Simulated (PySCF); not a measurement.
PySCF input (M06-2X/def2-TZVPD):

```python
from pyscf import gto, scf, dft

mol = gto.M(
    atom='''
    Si    0.00000000    0.00000000    0.00000000
    ''',
    basis='def2-tzvpd',
    charge=1,
    spin=1,
    symmetry='D2h',
    verbose=4,
)

mf = dft.UKS(mol, xc='m062x').density_fit(auxbasis='def2-universal-jkfit')
mf.grids.level = 4
mf.conv_tol = 1e-9
mf.max_cycle = 100
mf.max_memory = 1500
mf.kernel()
if not mf.converged:
    mf = mf.newton()
    mf.kernel(mf.make_rdm1())
mf.analyze()
```

End of the output:

```
Extra cycle  E= -289.055832962833  delta_E= -1.68e-11  |g|= 9.63e-07  |ddm|= 7.47e-06
converged SCF energy = -289.055832962833  <S^2> = 0.7528584  2S+1 = 2.0028564
**** SCF Summaries ****
Total Energy =                        -289.055832962832710
Nuclear Repulsion Energy =               0.000000000000000
One-electron Energy =                 -395.959709400749830
Two-electron Energy =                  106.903876437917120
Two-electron Coulomb Energy =          127.447971765287178
DFT Exchange-Correlation Energy =      -20.544095327370052
HOMO-LUMO gap [eV] =                     4.415310912204875
Wave-function symmetry = B1u
alpha occupancy for each irrep:     Ag  B1g  B2g  B3g   Au  B1u  B2u  B3u
                                     3    0    0    0    0    2    1    1
beta  occupancy for each irrep:     Ag  B1g  B2g  B3g   Au  B1u  B2u  B3u
                                     3    0    0    0    0    1    1    1
**** MO energy ****
alpha MO #1 (Ag #1), energy= -67.4161970615334 occ= 1
alpha MO #2 (Ag #2), energy= -5.94198940513519 occ= 1
alpha MO #3 (B1u #1), energy= -4.25207449657452 occ= 1
alpha MO #4 (B2u #1), energy= -4.24837265440184 occ= 1
alpha MO #5 (B3u #1), energy= -4.24837265440184 occ= 1
alpha MO #6 (Ag #3), energy= -0.799412693990991 occ= 1
alpha MO #7 (B1u #2), energy= -0.515792666449938 occ= 1
alpha MO #8 (B2u #2), energy= -0.353532981884085 occ= 0
alpha MO #9 (B3u #2), energy= -0.353532981884085 occ= 0
alpha MO #10 (Ag #4), energy= -0.138797217202812 occ= 0
alpha MO #11 (Ag #5), energy= -0.0897302658278389 occ= 0
alpha MO #12 (B1g #1), energy= -0.0897288099524091 occ= 0
alpha MO #13 (B2g #1), energy= -0.0813377089766533 occ= 0
alpha MO #14 (B3g #1), energy= -0.0813377089766535 occ= 0
alpha MO #15 (Ag #6), energy= -0.080903992052144 occ= 0
alpha MO #16 (B2u #3), energy= 0.00533005188127245 occ= 0
alpha MO #17 (B3u #3), energy= 0.00533005188127333 occ= 0
alpha MO #18 (B1u #3), energy= 0.0230035872395202 occ= 0
alpha MO #19 (Ag #7), energy= 0.0951517406376965 occ= 0
alpha MO #20 (B1g #2), energy= 0.0951535513125394 occ= 0
alpha MO #21 (B2g #2), energy= 0.098219981458372 occ= 0
alpha MO #22 (B3g #2), energy= 0.0982199814583715 occ= 0
alpha MO #23 (Ag #8), energy= 0.107025362079511 occ= 0
alpha MO #24 (Ag #9), energy= 0.159653135589892 occ= 0
alpha MO #25 (B1u #4), energy= 0.718152731067103 occ= 0
alpha MO #26 (Au #1), energy= 0.720127351325417 occ= 0
alpha MO #27 (B1u #5), energy= 0.720127356508384 occ= 0
alpha MO #28 (B2u #4), energy= 0.72273965324712 occ= 0
alpha MO #29 (B3u #4), energy= 0.72273965324712 occ= 0
alpha MO #30 (B2u #5), energy= 0.734324150138353 occ= 0
alpha MO #31 (B3u #5), energy= 0.734324150138354 occ= 0
alpha MO #32 (Ag #10), energy= 0.77360010217956 occ= 0
alpha MO #33 (B2g #3), energy= 0.776966379422797 occ= 0
alpha MO #34 (B3g #3), energy= 0.776966379422798 occ= 0
alpha MO #35 (Ag #11), energy= 0.777763914346656 occ= 0
alpha MO #36 (B1g #3), energy= 0.777764417395787 occ= 0
alpha MO #37 (B1u #6), energy= 0.909452472248214 occ= 0
alpha MO #38 (B2u #6), energy= 0.925013138029644 occ= 0
alpha MO #39 (B3u #6), energy= 0.925013138029646 occ= 0
alpha MO #40 (B1u #7), energy= 5.69708223423875 occ= 0
alpha MO #41 (B2u #7), energy= 5.71875865055712 occ= 0
alpha MO #42 (B3u #7), energy= 5.71875865055712 occ= 0
alpha MO #43 (Ag #12), energy= 9.00752429535135 occ= 0
beta  MO #1 (Ag #1), energy= -67.4095215228042 occ= 1
beta  MO #2 (Ag #2), energy= -5.93899730203167 occ= 1
beta  MO #3 (B2u #1), energy= -4.24610368001875 occ= 1
beta  MO #4 (B3u #1), energy= -4.24610368001875 occ= 1
beta  MO #5 (B1u #1), energy= -4.2308291936573 occ= 1
beta  MO #6 (Ag #3), energy= -0.758611825699399 occ= 1
beta  MO #7 (B2u #2), energy= -0.349298139870538 occ= 0
beta  MO #8 (B3u #2), energy= -0.349298139870534 occ= 0
beta  MO #9 (B1u #2), energy= -0.324497179598017 occ= 0
beta  MO #10 (Ag #4), energy= -0.140067531351322 occ= 0
beta  MO #11 (Ag #5), energy= -0.0939811552015861 occ= 0
beta  MO #12 (B1g #1), energy= -0.0937771858683294 occ= 0
beta  MO #13 (Ag #6), energy= -0.0937756186678105 occ= 0
beta  MO #14 (B2g #1), energy= -0.092561769817648 occ= 0
beta  MO #15 (B3g #1), energy= -0.0925617698176489 occ= 0
beta  MO #16 (B1u #3), energy= -0.0183172881972764 occ= 0
beta  MO #17 (B2u #3), energy= -0.00988470102917116 occ= 0
beta  MO #18 (B3u #3), energy= -0.00988470102917383 occ= 0
beta  MO #19 (B1g #2), energy= 0.107168860132551 occ= 0
beta  MO #20 (Ag #7), energy= 0.10717126586386 occ= 0
beta  MO #21 (B2g #2), energy= 0.12711409913011 occ= 0
beta  MO #22 (B3g #2), energy= 0.12711409913011 occ= 0
beta  MO #23 (Ag #8), energy= 0.129895207444941 occ= 0
beta  MO #24 (Ag #9), energy= 0.178569368393971 occ= 0
beta  MO #25 (B2u #4), energy= 0.73129961510299 occ= 0
beta  MO #26 (B3u #4), energy= 0.731299615102991 occ= 0
beta  MO #27 (Au #1), energy= 0.737436092039333 occ= 0
beta  MO #28 (B1u #4), energy= 0.737436092036161 occ= 0
beta  MO #29 (B2u #5), energy= 0.739182426469468 occ= 0
beta  MO #30 (B3u #5), energy= 0.739182426469469 occ= 0
beta  MO #31 (B1u #5), energy= 0.74267950671808 occ= 0
beta  MO #32 (B1g #3), energy= 0.786578486417415 occ= 0
beta  MO #33 (Ag #10), energy= 0.786579113207203 occ= 0
beta  MO #34 (B2g #3), energy= 0.794128897823323 occ= 0
beta  MO #35 (B3g #3), energy= 0.794128897823324 occ= 0
beta  MO #36 (Ag #11), energy= 0.799348690187704 occ= 0
beta  MO #37 (B2u #6), energy= 0.954300262388584 occ= 0
beta  MO #38 (B3u #6), energy= 0.954300262388577 occ= 0
beta  MO #39 (B1u #6), energy= 1.00258382947284 occ= 0
beta  MO #40 (B2u #7), energy= 5.73996956719129 occ= 0
beta  MO #41 (B3u #7), energy= 5.73996956719129 occ= 0
beta  MO #42 (B1u #7), energy= 5.7659560837709 occ= 0
beta  MO #43 (Ag #12), energy= 9.01253237084883 occ= 0
 ** Mulliken pop alpha/beta on meta-lowdin orthogonal AOs **
 ** Mulliken pop       alpha | beta **
pop of  0 Si 1s        0.99999 | 0.99999
pop of  0 Si 2s        0.99985 | 0.99985
pop of  0 Si 3s        0.99473 | 0.99618
pop of  0 Si 4s        0.00500 | 0.00271
pop of  0 Si 5s        0.00011 | 0.00007
pop of  0 Si 6s        0.00006 | 0.00002
pop of  0 Si 2px       0.99995 | 0.99996
pop of  0 Si 2py       0.99995 | 0.99996
pop of  0 Si 2pz       0.99998 | 0.99998
pop of  0 Si 3px       0.00001 | 0.00001
pop of  0 Si 3py       0.00001 | 0.00001
pop of  0 Si 3pz       0.99184 | 0.00001
pop of  0 Si 4px       0.00001 | 0.00001
pop of  0 Si 4py       0.00001 | 0.00001
pop of  0 Si 4pz       0.00804 | 0.00000
pop of  0 Si 5px       0.00002 | 0.00001
pop of  0 Si 5py       0.00002 | 0.00001
pop of  0 Si 5pz       0.00006 | 0.00001
pop of  0 Si 6px       0.00000 | 0.00000
pop of  0 Si 6py       0.00000 | 0.00000
pop of  0 Si 6pz       0.00002 | 0.00000
pop of  0 Si 3dxy      0.00000 | 0.00000
pop of  0 Si 3dyz      0.00000 | 0.00000
pop of  0 Si 3dz^2     0.00025 | 0.00109
pop of  0 Si 3dxz      0.00000 | 0.00000
pop of  0 Si 3dx2-y2    0.00000 | 0.00000
pop of  0 Si 4dxy      0.00000 | 0.00000
pop of  0 Si 4dyz      0.00000 | 0.00000
pop of  0 Si 4dz^2     0.00001 | 0.00009
pop of  0 Si 4dxz      0.00000 | 0.00000
pop of  0 Si 4dx2-y2    0.00000 | 0.00000
pop of  0 Si 5dxy      0.00000 | 0.00000
pop of  0 Si 5dyz      0.00000 | 0.00000
pop of  0 Si 5dz^2     0.00000 | 0.00001
pop of  0 Si 5dxz      0.00000 | 0.00000
pop of  0 Si 5dx2-y2    0.00000 | 0.00000
pop of  0 Si 4f-3      0.00000 | 0.00000
pop of  0 Si 4f-2      0.00000 | 0.00000
pop of  0 Si 4f-1      0.00000 | 0.00000
pop of  0 Si 4f+0      0.00006 | 0.00000
pop of  0 Si 4f+1      0.00000 | 0.00000
pop of  0 Si 4f+2      0.00000 | 0.00000
pop of  0 Si 4f+3      0.00000 | 0.00000
In total             7.00000 | 6.00000
 ** Mulliken atomic charges   ( Nelec_alpha | Nelec_beta ) **
charge of  0Si =      1.00000  (     7.00000      6.00000 )

WARN: System has nonzero charge 1; the dipole moment is origin-dependent.
Location of origin: [0. 0. 0.]

Dipole moment(X, Y, Z, Debye):  0.00000,  0.00000,  0.00000
```
